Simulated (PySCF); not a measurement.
# MP2/pcseg-0 run of C3H3N (SMILES [H]/N=C\C#C)

What is the vertical ionisation energy of C3H3N at MP2/pcseg-0? The job is set up through a Python script.

The calculation is run with PySCF 2.14.0.

## (1) The structure to begin with

C3H3N: 7 atoms, total charge 0, spin state singlet. SMILES: `[H]/N=C\C#C`. The coordinates come from a GFN2-xTB relaxation.

Bond lengths: N2–C3 1.259 Å, C3–C4 1.422 Å, C4–C5 1.202 Å, H1–N2 1.020 Å, C3–H6 1.087 Å, C5–H7 1.050 Å. Angles: N2–C3–C4 126.8°, C3–C4–C5 175.8°, N2–C3–H6 117.4°, C4–C3–H6 115.8°, H1–N2–C3 115.0°, C4–C5–H7 178.0°.

## (2) A single-point energy at MP2/pcseg-0

mol.xyz reads:

```xyz
7

H      0.044290    -1.954900     0.282230
N      0.557780    -1.395890     0.963270
C      0.516640    -0.152270     0.769110
C     -0.160120     0.524450    -0.282190
C     -0.749600     1.017120    -1.206490
H      1.052150     0.481380     1.472140
H     -1.261140     1.480120    -1.998070
```

calc.py reads:

```python
from pyscf import gto, mp

system = gto.M(
    atom='mol.xyz',
    verbose=4,
    charge=0,
    max_memory=1860,
    basis='pcseg-0',
    spin=0,
)

mf = system.RHF()
mf.conv_tol = 1e-10
mf.kernel()
if not mf.converged:
    mf = mf.newton().run(mf.mo_coeff, mf.mo_occ)

pt = mp.MP2(mf, frozen=4).run()
energy = pt.e_tot
print('E = %.10f Eh' % energy)
```

Started as:

```sh
OMP_NUM_THREADS=1 python calc.py
```

The log of the run:

```text
PySCF version 2.14.0

[INPUT] num. atoms = 7
[INPUT] num. electrons = 28
[INPUT] charge = 0
[INPUT] spin (= nelec alpha-beta = 2S) = 0
[INPUT] symmetry False subgroup None
[INPUT] Mole.unit = angstrom
[INPUT] Symbol           X                Y                Z      unit          X                Y                Z       unit  Magmom
[INPUT]  1 H      0.044290000000  -1.954900000000   0.282230000000 AA    0.083695970057  -3.694225600912   0.533337404136 Bohr   0.0
[INPUT]  2 N      0.557780000000  -1.395890000000   0.963270000000 AA    1.054051437760  -2.637849800019   1.820316484010 Bohr   0.0
[INPUT]  3 C      0.516640000000  -0.152270000000   0.769110000000 AA    0.976308104995  -0.287748596988   1.453407259664 Bohr   0.0
[INPUT]  4 C     -0.160120000000   0.524450000000  -0.282190000000 AA   -0.302582947065   0.991066866028  -0.533261815091 Bohr   0.0
[INPUT]  5 C     -0.749600000000   1.017120000000  -1.206490000000 AA   -1.416538702974   1.922078235818  -2.279935672027 Bohr   0.0
[INPUT]  6 H      1.052150000000   0.481380000000   1.472140000000 AA    1.988275341961   0.909676361843   2.781941417017 Bohr   0.0
[INPUT]  7 H     -1.261140000000   1.480120000000  -1.998070000000 AA   -2.383209204734   2.797021431491  -3.775805077710 Bohr   0.0

nuclear repulsion = 91.0099319038659
number of shells = 11
number of NR pGTOs = 69
number of NR cGTOs = 42
basis = pcseg-0
ecp = {}

******** <class 'pyscf.scf.hf.RHF'> ********
method = RHF
initial guess = minao
damping factor = 0
level_shift factor = 0
DIIS = <class 'pyscf.scf.diis.CDIIS'>
diis_start_cycle = 1
diis_space = 8
diis_damp = 0
SCF conv_tol = 1e-10
SCF conv_tol_grad = None
SCF max_cycles = 50
direct_scf = True
direct_scf_tol = 1e-13
Set gradient conv threshold to 1e-05
Initial guess from minao.
init E= -169.99244013378
  HOMO = -0.281039979973706  LUMO = -0.00353653116960495  gap/eV = 7.55125
cycle= 1 E= -169.156165601429  delta_E= 0.836  |g|= 0.419  |ddm|= 2.86
  HOMO = -0.398303300531727  LUMO = 0.0647107740438031  gap/eV = 12.59925
cycle= 2 E= -169.207488449878  delta_E= -0.0513  |g|= 0.232  |ddm|= 0.987
  HOMO = -0.402894719266244  LUMO = 0.0886902788383646  gap/eV = 13.37671
cycle= 3 E= -169.219116968661  delta_E= -0.0116  |g|= 0.0644  |ddm|= 0.316
  HOMO = -0.397010352149165  LUMO = 0.0993384172622649  gap/eV = 13.50634
cycle= 4 E= -169.220705164449  delta_E= -0.00159  |g|= 0.0229  |ddm|= 0.147
  HOMO = -0.398747708344869  LUMO = 0.0983332804070207  gap/eV = 13.52626
cycle= 5 E= -169.220907959265  delta_E= -0.000203  |g|= 0.00907  |ddm|= 0.0443
  HOMO = -0.398962875729165  LUMO = 0.0980862634786754  gap/eV = 13.52540
cycle= 6 E= -169.220951741831  delta_E= -4.38e-05  |g|= 0.00445  |ddm|= 0.0214
  HOMO = -0.398412183280297  LUMO = 0.098791596000708  gap/eV = 13.52960
cycle= 7 E= -169.220969076917  delta_E= -1.73e-05  |g|= 0.00156  |ddm|= 0.0159
  HOMO = -0.398340038460187  LUMO = 0.0987805337611816  gap/eV = 13.52734
cycle= 8 E= -169.22097161899  delta_E= -2.54e-06  |g|= 0.000523  |ddm|= 0.00549
  HOMO = -0.398399912345538  LUMO = 0.0987256282055584  gap/eV = 13.52747
cycle= 9 E= -169.220972038926  delta_E= -4.2e-07  |g|= 0.000261  |ddm|= 0.00153
  HOMO = -0.398386215476062  LUMO = 0.098721273981752  gap/eV = 13.52698
cycle= 10 E= -169.220972161954  delta_E= -1.23e-07  |g|= 8.87e-05  |ddm|= 0.000983
  HOMO = -0.398401789905747  LUMO = 0.0987148926368879  gap/eV = 13.52723
cycle= 11 E= -169.220972175277  delta_E= -1.33e-08  |g|= 1.82e-05  |ddm|= 0.000363
  HOMO = -0.398400646545231  LUMO = 0.0987178737244485  gap/eV = 13.52728
cycle= 12 E= -169.220972175637  delta_E= -3.6e-10  |g|= 9.09e-06  |ddm|= 8.87e-05
  HOMO = -0.398401282907376  LUMO = 0.0987177204400753  gap/eV = 13.52730
cycle= 13 E= -169.220972175665  delta_E= -2.76e-11  |g|= 2.46e-06  |ddm|= 2.53e-05
  HOMO = -0.39840156685013  LUMO = 0.0987174655466121  gap/eV = 13.52730
Extra cycle  E= -169.220972175666  delta_E= -1.36e-12  |g|= 1.73e-06  |ddm|= 5.45e-06
converged SCF energy = -169.220972175666

******** <class 'pyscf.mp.mp2.RMP2'> ********
nocc = 10, nmo = 38
frozen orbitals 4
E(RMP2) = -169.597240755039  E_corr = -0.376268579373078
E(SCS-RMP2) = -169.591390736062  E_corr = -0.370418560395742
E_corr(same-spin) = -0.0935812325214832
E_corr(oppo-spin) = -0.282687346851595
E = -169.5972407550 Eh
```

Run time: 1.5 s. Hardware: 1 thread of Arm Neoverse N1, shared host; peak memory 0.12 GiB.

## (3) The doublet cation at the same level

calc.py reads:

```python
from pyscf import gto, scf, mp

mol = gto.Mole()
mol.atom = '''
H        0.044290      -1.954900       0.282230
N        0.557780      -1.395890       0.963270
C        0.516640      -0.152270       0.769110
C       -0.160120       0.524450      -0.282190
C       -0.749600       1.017120      -1.206490
H        1.052150       0.481380       1.472140
H       -1.261140       1.480120      -1.998070
'''
mol.basis = 'pcseg-0'
mol.max_memory = 1860
mol.charge = 1
mol.spin = 1
mol.verbose = 3
mol.build()

mf = scf.UHF(mol)
mf.conv_tol = 1e-10
mf.kernel()
if not mf.converged:
    mf = mf.newton().run(mf.mo_coeff, mf.mo_occ)

pt = mp.MP2(mf, frozen=4).run()
etot = pt.e_tot
print('E = %.10f Eh' % etot)
```

Started as:

```sh
OMP_NUM_THREADS=1 python calc.py
```

The log of the run:

```text
converged SCF energy = -168.894421317138  <S^2> = 1.0309934  2S+1 = 2.2636196
E(UMP2) = -169.223022095033  E_corr = -0.328600777895174
E(SCS-UMP2) = -169.216455542491  E_corr = -0.322034225353166
E = -169.2230220950 Eh
```

Run time: 1.6 s. Hardware: 1 thread of Arm Neoverse N1, shared host; peak memory 0.12 GiB.

## (4) Summary of results

At MP2/pcseg-0, 4 core orbitals frozen:

| quantity | value |
| --- | --- |
| singlet C3H3N: total energy | -169.59724 Eh |
| singlet C3H3N: dipole moment (Hartree–Fock density) | 2.71 D |
| singlet C3H3N: HOMO energy (Hartree–Fock orbitals) | -10.84 eV |
| singlet C3H3N: LUMO energy (Hartree–Fock orbitals) | 2.69 eV |
| singlet C3H3N: HOMO–LUMO gap (Hartree–Fock orbitals) | 13.53 eV |
| singlet C3H3N: correlation energy (4 core orbitals frozen) | -376.3 mEh |
| doublet cation: total energy | -169.22302 Eh |
| doublet cation: HOMO energy (Hartree–Fock orbitals) (highest over α and β) | -17.37 eV |
| doublet cation: LUMO energy (Hartree–Fock orbitals) (lowest over α and β) | -6.48 eV |
| doublet cation: correlation energy (4 core orbitals frozen) | -328.6 mEh |
| doublet cation: ⟨S²⟩ of the reference determinant | 1.031 |
| vertical ionisation energy (to the doublet cation) | 10.183 eV |

Removing an electron at fixed nuclei costs 10.18 eV (983 kJ/mol). Mulliken charges (singlet C3H3N) of the mean-field density run from -0.63 on N2 to +0.33 on H1; they depend strongly on the basis. ⟨S²⟩ (doublet cation) is 1.03 where a pure doublet has 0.75: the reference is spin-contaminated.
